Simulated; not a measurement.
System: C$_{6}$H$_{12}$, charge 0, multiplicity 1. 
Coordinates optimised at B3LYP-D3(BJ)/def2-TZVP:
SMILES: C/C=C\C(C)C
```xyz
18

C      2.3737    -0.4356    -0.5149
C      1.5477    -0.3089     0.7280
C      0.2426    -0.0641     0.8170
C     -0.7411     0.1485    -0.2981
C     -1.3656     1.5462    -0.2009
C     -1.8263    -0.9352    -0.2676
H      1.7918    -0.3031    -1.4255
H      3.1797     0.3042    -0.5203
H      2.8526    -1.4181    -0.5620
H      2.0963    -0.4353     1.6574
H     -0.1916    -0.0061     1.8133
H     -0.2226     0.0781    -1.2569
H     -2.0872     1.7076    -1.0048
H     -1.8912     1.6687     0.7499
H     -0.6023     2.3231    -0.2632
H     -2.5503    -0.7848    -1.0716
H     -1.3919    -1.9298    -0.3780
H     -2.3698    -0.9105     0.6807
```
Charge 0, spin multiplicity 1.


Property: enthalpy of formation at 298 K (from the atomisation energy, B3LYP-D3(BJ)/def2-TZVP harmonic zero-point and thermal terms from the program, and the atoms' enthalpies of formation in the G2/97 table; no spin-orbit terms, and no core term in the frozen-core levels), in kcal/mol. Correlated levels leave the core frozen unless marked. Open shells are spin-unrestricted. Spin-orbit coupling is left out. Non-relativistic. The coupled-cluster limit lacks core correlation, which all-electron functionals hold. CBS marks a two-point X^-3 extrapolation of the correlation energy; Hartree-Fock from the larger set.

Measured: -13.7 kcal/mol (CRC Handbook, as tabulated in the package chemicals); it holds spin-orbit and relativistic effects, and any other conformers, which these rows lack, and core correlation, which the frozen-core levels lack. This is an older compilation, not checked against later work.

| level | program | enthalpy of formation at 298 K (kcal/mol) | error against measurement |
|---|---|---|---|
| SVWN5/def2-TZVPD | unnamed code | -239.1 | -225.4 |
| BLYP-D3(BJ)/def2-TZVPD | unnamed code + dftd3 | -2.1 | 11.6 |
| CAM-B3LYP/def2-TZVPD | unnamed code | -10.4 | 3.3 |
| wB97M-V/def2-TZVPD | unnamed code | -12.0 | 1.7 |
| MP2/STO-3G | unnamed code | -72.3 | -58.6 |
| CCSD(T)/cc-pVDZ | unnamed code | 102.7 | 116.4 |
| CCSD(T)/CBS(cc-pVTZ,cc-pVQZ) | unnamed code | -8.4 | 5.3 |

Nearest to the measured value here: wB97M-V/def2-TZVPD; farthest: SVWN5/def2-TZVPD.
